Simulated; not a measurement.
Born–Oppenheimer molecular dynamics of C₂H₄NO (8 atoms, charge -1, multiplicity 1). It starts from a relaxed structure.

Computed with RKS PBE-D4/def2-SVP.

```json
{"ensemble": "NVT, Nosé–Hoover chain", "time step": "1 fs", "steps asked": "150", "set temperature": "300 K", "thermostat": "time constant 20 fs, chain length 3", "seed": "369903"}
```

First frame:

```xyz
8
Properties=species:S:1:pos:R:3
C -0.037 0.931 -0.238
C 0.392 -0.481 0.199
N 1.489 -0.940 0.535
O -0.895 -1.277 0.134
H -0.486 0.935 -1.261
H -0.821 1.357 0.434
H 0.847 1.599 -0.230
H -0.490 -2.123 0.426
```

(1) How far do the bonds stretch over the last three quarters of this one trajectory? (Pairs bonded in most of those frames.)

Answers

(1) 
| bond | mean (Å) | spread (Å) | shortest | longest |
| --- | --- | --- | --- | --- |
| C1–C2 | 1.554 | 0.043 | 1.46 | 1.62 |
| C1–H5 | 1.121 | 0.021 | 1.08 | 1.17 |
| C1–H6 | 1.125 | 0.045 | 1.05 | 1.21 |
| C1–H7 | 1.113 | 0.024 | 1.07 | 1.15 |
| C2–N3 | 1.236 | 0.011 | 1.21 | 1.26 |
| C2–O4 | 1.522 | 0.039 | 1.47 | 1.59 |
| O4–H8 | 0.983 | 0.003 | 0.98 | 0.99 |

Mean temperature of the second half: 302 K. The conserved energy stayed within 1.2 meV per atom of its start (net change 0.34 meV per atom), so the integration is sound. A run of 0.15 ps of so small a system gives no equilibrium averages. Limits of this set-up: an anion without diffuse functions, the dipole of an ion depends on the origin.

Run time: 97 s on 1 thread of Intel(R) Xeon(R) Platinum 8559C (Emerald Rapids) (shared host), peak memory 0.24 GiB.
